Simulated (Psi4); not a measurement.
# HF/3ZaPa-NR (sweep point 2) run of [BCl2]+ (SMILES Cl[B+]Cl)

Aim: the vertical ionisation energy of [BCl2]+ at HF/3ZaPa-NR (sweep point 2), from 2 runs. 

The results are computed with Psi4 1.11.

## (1) The system as given

The species is [BCl2]+ (3 atoms), meant as a singlet with charge +1. SMILES: `Cl[B+]Cl`. Geometry: relaxed at GFN2-xTB.

Bond lengths: Cl1–B2 1.572 Å, B2–Cl3 1.572 Å. Angles: Cl1–B2–Cl3 179.8°.

## (2) The energy at HF/3ZaPa-NR (sweep point 2)

calc.inp

```
memory 1600 mb

molecule {
  1 1
  Cl    -2.34019904     1.44843728    -1.11739506
  B      0.00139840     0.00257003     0.00103935
  Cl     2.33880064    -1.45100731     1.11633681
  units bohr
  symmetry c1
}

set basis 3ZaPa-NR
set puream true
set scf_type pk

E, wfn = energy("hf", return_wfn=True)
print_variables()
```

Launch:

```bash
$ psi4 -i calc.inp -o calc.out -n 1
```

calc.out:

```text
[...]
  Running in c1 symmetry.
[...]
  Nuclear repulsion =  105.883521864525648
[...]
  Multiplicity = 1
[...]
  Nalpha       = 19
  Nbeta        = 19
[...]
    Number of basis functions: 135
[...]
   @RHF iter   1:  -943.46243522033285    2.82779e-01   1.59415e-03 ADIIS/DIIS
[...]
   @RHF iter   7:  -943.49109748118155   -1.02268e-07   4.39849e-07 DIIS
[...]
    Orbital Energies [Eh]
    ---------------------
    Doubly Occupied:
       1A   -105.140545     2A   -105.140481     3A    -10.869986
       4A    -10.869906     5A     -8.337009     6A     -8.336929
       7A     -8.334859     8A     -8.334859     9A     -8.334781
      10A     -8.334781    11A     -8.025484    12A     -1.448881
      13A     -1.427301    14A     -0.948849    15A     -0.895720
      16A     -0.814855    17A     -0.814855    18A     -0.746432
      19A     -0.746431
[...]
  @RHF Final Energy:  -943.49109748118155
   => Energetics <=
    Nuclear Repulsion Energy =            105.8835218645256475
    One-Electron Energy =               -1502.9433388927573105
    Two-Electron Energy =                 453.5687195470501365
    Total Energy =                       -943.4910974811815549
[...]
 Multipole Moments:
 ------------------------------------------------------------------------------------
     Multipole            Electronic (a.u.)      Nuclear  (a.u.)        Total (a.u.)
 ------------------------------------------------------------------------------------
 L = 1.  Multiply by 2.5417464519 to convert [e a0] to [Debye]
 Dipole X            :          0.0027214           -0.0007888            0.0019326
 Dipole Y            :          0.0025872           -0.0011783            0.0014089
 Dipole Z            :         -0.0000000            0.0000000           -0.0000000
 Magnitude           :                                                    0.0023916
[...]
```

Wall time 7.5 s (1 thread of AMD EPYC 9R14 (Zen 4), shared host); peak memory 0.87 GiB.

## (3) Doublet [BCl2]2+

job.dat

```
memory 1600 mb

molecule geom {
  2 2
  Cl    -2.34019904     1.44843728    -1.11739506
  B      0.00139840     0.00257003     0.00103935
  Cl     2.33880064    -1.45100731     1.11633681
  units bohr
  symmetry c1
}

set {
  reference uhf
  puream    true
  scf_type  pk
  maxiter   150
}

e_tot, wfn = energy('hf/3ZaPa-NR', return_wfn=True)
```

Launch:

```bash
$ psi4 job.dat job.out -n 1
```

job.out:

```text
[...]
  Running in c1 symmetry.
[...]
  Nuclear repulsion =  105.883521864525648
[...]
  Multiplicity = 2
[...]
  Nalpha       = 19
  Nbeta        = 18
[...]
    Number of basis functions: 135
[...]
   @UHF iter   1:  -942.69997584887733    1.04524e+00   2.25624e-03 DIIS/ADIIS
[...]
   @UHF iter  10:  -942.78812154332127   -6.74763e-08   4.60443e-07 DIIS
[...]
   @S^2 Observed:                9.043646802E-01
[...]
    Orbital Energies [Eh]
    ---------------------
    Alpha Occupied:
       1A   -105.483042     2A   -105.482238     3A    -11.206133
       4A    -11.205338     5A     -8.685413     6A     -8.684539
       7A     -8.669787     8A     -8.669013     9A     -8.667565
      10A     -8.666795    11A     -8.280168    12A     -1.767880
      13A     -1.753677    14A     -1.234609    15A     -1.190348
      16A     -1.144663    17A     -1.102573    18A     -1.102485
      19A     -1.047864
    Alpha Virtual:
      20A     -0.406331    21A     -0.400949    22A     -0.321197
      23A     -0.245257    24A     -0.219513    25A     -0.217122
[...]
  @UHF Final Energy:  -942.78812154332127
   => Energetics <=
    Nuclear Repulsion Energy =            105.8835218645256475
    One-Electron Energy =               -1490.8525127456180144
    Two-Electron Energy =                 442.1808693377711279
    Total Energy =                       -942.7881215433212674
  UHF NO Occupations:
  HONO-2 :   17  A 1.9976001
  HONO-1 :   18  A 1.9270377
[...]
 Multipole Moments:
 ------------------------------------------------------------------------------------
     Multipole            Electronic (a.u.)      Nuclear  (a.u.)        Total (a.u.)
 ------------------------------------------------------------------------------------
 L = 1.  Multiply by 2.5417464519 to convert [e a0] to [Debye]
 Dipole X            :         -0.0041573           -0.0007888           -0.0049461
 Dipole Y            :          0.0062956           -0.0011783            0.0051173
 Dipole Z            :         -0.0000080            0.0000000           -0.0000080
 Magnitude           :                                                    0.0071169
[...]
```

Wall time 9 s (1 thread of AMD EPYC 9R14 (Zen 4), shared host); peak memory 0.89 GiB.

## (4) What came out

Level: HF/3ZaPa-NR (sweep point 2).

```
                                            quantity          value
                       singlet [BCl2]+: total energy  -943.49110 Eh
                        singlet [BCl2]+: HOMO energy      -20.31 eV
                        singlet [BCl2]+: LUMO energy       -4.20 eV
                      singlet [BCl2]+: HOMO–LUMO gap       16.11 eV
                      doublet [BCl2]2+: total energy  -942.78812 Eh
doublet [BCl2]2+: HOMO energy (highest over α and β)      -26.71 eV
 doublet [BCl2]2+: LUMO energy (lowest over α and β)      -17.89 eV
                              doublet [BCl2]2+: ⟨S²⟩          0.904
vertical ionisation energy (to the doublet dication)      19.129 eV
```

In words: Removing an electron at fixed nuclei costs 19.13 eV (1846 kJ/mol). The negative HOMO energy of the first species, 20.31 eV, lies 1.18 eV above that difference. ⟨S²⟩ (doublet [BCl2]2+) is 0.90 where a pure doublet has 0.75: the reference is spin-contaminated.
